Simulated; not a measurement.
Ideal-gas functions of B₂H₄O, SMILES `BOB` at 600 K and 1 bar, from a frequency run at PBE0-D4/def2-TZVP.

Molar mass 41.66 g/mol, point group C2v (symmetry number 2), electronic degeneracy 1, moments of inertia 8.289, 44.422, 52.711 u Å². Harmonic wavenumbers (cm⁻¹, unscaled): 184, 252, 344, 972, 997, 1063, 1071, 1097, 1228, 1320, 1382, 2555, 2580, 2666, 2673.

Use S(trans) = R[1.5 ln M + 2.5 ln T − 1.1517]; rotational temperatures θ = 24.2544 K / I; S(rot) = R[ln(√π/σ · √(T³/θAθBθC)) + 1.5]; for each mode x = 1.438777 ν̃/T, S = R[x/(eˣ − 1) − ln(1 − e⁻ˣ)] and H = RT x/(eˣ − 1); 1 cm⁻¹ = 0.0119627 kJ/mol; R = 8.31446 J/(mol·K).

Q: By hand: the entropy, in J/(mol·K).

A: Translation 169.9. Rotation: θ = 2.9261, 0.546, 0.4601 K, giving 92.5. Vibration, mode by mode: 15.18, 12.63, 10.15, 2.94, 2.80, 2.47, 2.44, 2.32, 1.81, 1.52, 1.35, 0.13, 0.12, 0.10, 0.10, in all 56.1. Electronic 0.0. Sum 318.5 J/(mol·K).

Q: By hand: H − E and G − E in kJ/mol, counted from the electronic energy.

A: Zero-point energy ½ × 20384 × 0.0119627 = 121.9; thermal vibration 18.8; translation, rotation and pV give 4 RT = 20.0. H − E = 160.7 kJ/mol, and G − E = 160.7 − 600 × 318.5/1000 = -30.4 kJ/mol.

Vibration gives 18 % of the entropy.

Wall-clock times of runs on this molecule (7 atoms): PBE0-D4/def2-TZVP relaxation, 12 s; PBE0-D4/def2-TZVP vibrational analysis, 24 s. They ran on 4 threads of Intel Xeon Platinum 8259CL. The hosts were shared, and the program was a development build.
